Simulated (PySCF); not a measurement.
C3H4, charge -1, doublet, at the geometry of the source list (a state made from the parent by changing its charge; the spin is typed, not shown lowest); MP2/6-31G* in PySCF.

PySCF was given this input:
```python
from pyscf import gto, scf, mp

mol = gto.M(
    atom='''
C    -0.939000   -0.092000   -0.124900
C     0.487000    0.047700    0.064800
C     1.667400    0.163400    0.221800
H    -1.148200   -0.967600   -0.739100
H    -1.336300    0.792900   -0.621700
H    -1.432600   -0.209000    0.839600
H     2.701700    0.264700    0.359400
''',
    basis='6-31g*',
    charge=-1,
    spin=1,
    verbose=4,
)

mf = scf.UHF(mol)
mf.kernel()

pt = mp.MP2(mf, frozen=3)
pt.kernel()
print('E(MP2) = %.10f' % pt.e_tot)
```

Q: What does PySCF print? Leave out banner, timings and long lists.

A: 
```
PySCF version 2.14.0

[INPUT] verbose = 4
[INPUT] num. atoms = 7
[INPUT] num. electrons = 23
[INPUT] charge = -1
[INPUT] spin (= nelec alpha-beta = 2S) = 1
[INPUT] symmetry False subgroup None
[INPUT] Mole.unit = angstrom
[INPUT] Symbol           X                Y                Z      unit          X                Y                Z       unit  Magmom
[...]
nuclear repulsion = 59.1917797238149
number of shells = 26
number of NR pGTOs = 97
number of NR cGTOs = 50
basis = 6-31g*
ecp = {}

******** <class 'pyscf.scf.uhf.UHF'> ********
method = UHF
initial guess = minao
damping factor = 0
level_shift factor = 0
DIIS = <class 'pyscf.scf.diis.CDIIS'>
diis_start_cycle = 1
diis_space = 8
diis_damp = 0
SCF conv_tol = 1e-09
SCF conv_tol_grad = None
SCF max_cycles = 50
direct_scf = True
direct_scf_tol = 1e-13
number electrons alpha = 12  beta = 11
Set gradient conv threshold to 3.16228e-05
init E= -116.329311114216

cycle= 1 E= -115.59921589549  delta_E= 0.73  |g|= 0.313  |ddm|= 2.23
cycle= 2 E= -115.655396637234  delta_E= -0.0562  |g|= 0.129  |ddm|= 0.733
cycle= 3 E= -115.665052925018  delta_E= -0.00966  |g|= 0.0315  |ddm|= 0.245
cycle= 4 E= -115.665927942472  delta_E= -0.000875  |g|= 0.00858  |ddm|= 0.0731
cycle= 5 E= -115.666008124207  delta_E= -8.02e-05  |g|= 0.00492  |ddm|= 0.0256
cycle= 6 E= -115.666050132613  delta_E= -4.2e-05  |g|= 0.00236  |ddm|= 0.0278
cycle= 7 E= -115.666061897643  delta_E= -1.18e-05  |g|= 0.000884  |ddm|= 0.0204
cycle= 8 E= -115.666063718674  delta_E= -1.82e-06  |g|= 0.000378  |ddm|= 0.00884
cycle= 9 E= -115.666064252174  delta_E= -5.34e-07  |g|= 0.00027  |ddm|= 0.00452
cycle= 10 E= -115.666064671393  delta_E= -4.19e-07  |g|= 0.0002  |ddm|= 0.00418
cycle= 11 E= -115.666065046722  delta_E= -3.75e-07  |g|= 0.000115  |ddm|= 0.00488
cycle= 12 E= -115.666065162833  delta_E= -1.16e-07  |g|= 5.97e-05  |ddm|= 0.00202
cycle= 13 E= -115.666065190015  delta_E= -2.72e-08  |g|= 3.7e-05  |ddm|= 0.000743
cycle= 14 E= -115.66606520014  delta_E= -1.01e-08  |g|= 2.79e-05  |ddm|= 0.000645
cycle= 15 E= -115.666065206428  delta_E= -6.29e-09  |g|= 2.43e-05  |ddm|= 0.000501
cycle= 16 E= -115.666065211582  delta_E= -5.15e-09  |g|= 2.26e-05  |ddm|= 0.000427
cycle= 17 E= -115.666065216878  delta_E= -5.3e-09  |g|= 2.18e-05  |ddm|= 0.000397
cycle= 18 E= -115.666065221358  delta_E= -4.48e-09  |g|= 2.16e-05  |ddm|= 0.00031
cycle= 19 E= -115.66606522518  delta_E= -3.82e-09  |g|= 2.16e-05  |ddm|= 0.000253
[...]
cycle= 28 E= -115.666065424167  delta_E= -4.95e-08  |g|= 2.15e-05  |ddm|= 0.00325
cycle= 29 E= -115.666065461745  delta_E= -3.76e-08  |g|= 2.15e-05  |ddm|= 0.00247
cycle= 30 E= -115.666065686787  delta_E= -2.25e-07  |g|= 2.24e-05  |ddm|= 0.0148
cycle= 31 E= -115.666065789482  delta_E= -1.03e-07  |g|= 2.32e-05  |ddm|= 0.00677
cycle= 32 E= -115.666066094175  delta_E= -3.05e-07  |g|= 3.42e-05  |ddm|= 0.0202
cycle= 33 E= -115.666065640556  delta_E= 4.54e-07  |g|= 2.22e-05  |ddm|= 0.03
cycle= 34 E= -115.666066778721  delta_E= -1.14e-06  |g|= 0.000103  |ddm|= 0.0767
cycle= 35 E= -115.666065719863  delta_E= 1.06e-06  |g|= 6.09e-05  |ddm|= 0.0713
cycle= 36 E= -115.666067579762  delta_E= -1.86e-06  |g|= 0.000234  |ddm|= 0.13
cycle= 37 E= -115.666066897595  delta_E= 6.82e-07  |g|= 4.65e-05  |ddm|= 0.0513
cycle= 38 E= -115.666067240889  delta_E= -3.43e-07  |g|= 3.03e-05  |ddm|= 0.0236
cycle= 39 E= -115.666068123126  delta_E= -8.82e-07  |g|= 0.000126  |ddm|= 0.0645
cycle= 40 E= -115.6660686586  delta_E= -5.35e-07  |g|= 0.00123  |ddm|= 0.172
cycle= 41 E= -115.666068573007  delta_E= 8.56e-08  |g|= 0.00028  |ddm|= 0.133
cycle= 42 E= -115.666067954606  delta_E= 6.18e-07  |g|= 5.08e-05  |ddm|= 0.0526
cycle= 43 E= -115.665995699856  delta_E= 7.23e-05  |g|= 0.0088  |ddm|= 0.568
cycle= 44 E= -115.666069357978  delta_E= -7.37e-05  |g|= 0.000794  |ddm|= 0.404
cycle= 45 E= -115.666069153227  delta_E= 2.05e-07  |g|= 5.12e-05  |ddm|= 0.0754
cycle= 46 E= -115.666070209309  delta_E= -1.06e-06  |g|= 0.000484  |ddm|= 0.124
cycle= 47 E= -115.66607068132  delta_E= -4.72e-07  |g|= 0.00066  |ddm|= 0.0924
cycle= 48 E= -115.666071022687  delta_E= -3.41e-07  |g|= 0.000185  |ddm|= 0.01
cycle= 49 E= -115.666071129032  delta_E= -1.06e-07  |g|= 0.000581  |ddm|= 0.0874
cycle= 50 E= -115.66607143001  delta_E= -3.01e-07  |g|= 0.000279  |ddm|= 0.0145
SCF not converged.
SCF energy = -115.66607143001 after 50 cycles  <S^2> = 0.76265408  2S+1 = 2.0126143

******** <class 'pyscf.mp.ump2.UMP2'> ********
nocc = (np.int64(9), np.int64(8)), nmo = (47, 47)
frozen orbitals 3
Init E(MP2) = -0.37207709931298
cycle = 1  E_corr(MP2) = -0.372080867761895  dE = -3.76844892e-06  norm(t2) = 4.45434e-05
cycle = 2  E_corr(MP2) = -0.372080869969133  dE = -2.20723756e-09  norm(t2) = 1.06956e-08
E(UMP2) = -116.038152299979  E_corr = -0.372080869969133
E(SCS-UMP2) = -116.031873204272  E_corr = -0.365801774262419
E_corr(same-spin) = -0.0931099265775471
E_corr(oppo-spin) = -0.278970943391586
E(MP2) = -116.0381523000
```

Convergence was not reached.
